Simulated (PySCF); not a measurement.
Ligands exchanged one at a time, C NH2-H. Gas-phase values, no solvent. One relaxed conformer stands for each flexible species; it need not be the lowest. Strings in code marks are SMILES.

The HOMO–LUMO gap from two functionals at the same geometries (r2SCAN-D4/def2-TZVP), both in PySCF: PBE-D3(BJ)/def2-TZVP and r2SCAN-D4/def2-TZVP. 

```csv
species,PBE-D3(BJ)/def2-TZVP (eV)
2 of 4 NH2 replaced by H (`C(N)N`),5.62
3 of 4 NH2 replaced by H (`CN`),5.65
4 of 4 NH2 replaced by H (`C`),10.36
```

Q: What does r2SCAN-D4/def2-TZVP give for each?

A: 
- 2 of 4 NH2 replaced by H (`C(N)N`): 6.74
- 3 of 4 NH2 replaced by H (`CN`): 6.82
- 4 of 4 NH2 replaced by H (`C`): 11.78
Over these rows, drawn at random from the members with no instability flagged (it was tested for open shells, ions and some series alone), PBE minus r2SCAN-D4: mean -1.24 eV, from -1.41 eV to -1.13 eV.
